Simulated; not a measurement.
Chalcopyrite CdSnAs2 was calculated with PBEsol-D3(BJ) (plane waves, PAW).

Numerical settings: plane-wave cutoff 520 eV, 8×8×8 k mesh, Fermi–Dirac smearing 0.01 eV, scalar-relativistic PAW data made under PBE.

Results at a series of volumes:

```csv
V (Å³/atom),E − E_lowest (meV/atom),P (GPa)
25.966,8.70,2.687
26.507,2.08,1.263
27.048,0.00,-0.008
27.589,1.98,-1.142
28.130,7.57,-2.152
```

Estimate the bulk modulus from the pressures at 26.507 and 27.589 Å³/atom, and compare it with a fit to all energies.

B = −V dP/dV. Between V = 26.507 and 27.589 Å³/atom, dP/dV = (-1.142 − (1.263))/(27.589 − 26.507) = -2.22 GPa per Å³/atom; at the midpoint 27.048 Å³/atom this gives B ≈ 60.1 GPa. The third-order Birch–Murnaghan fit gives V0 = 27.045 Å³/atom, B0 = 60.0 GPa, B′ = 4.7, which lies within 1 % of that estimate.

Shape and atoms are relaxed at each volume.

Note: the relaxation could not lower the start's symmetry, so the cell can be a saddle point above a distorted one; this level leaves the solid without a gap, although one is measured.

Spin–orbit coupling is not included.

The computed numbers hold no vibrational or temperature effects.

It cost roughly 29 core-minutes of CPU time.
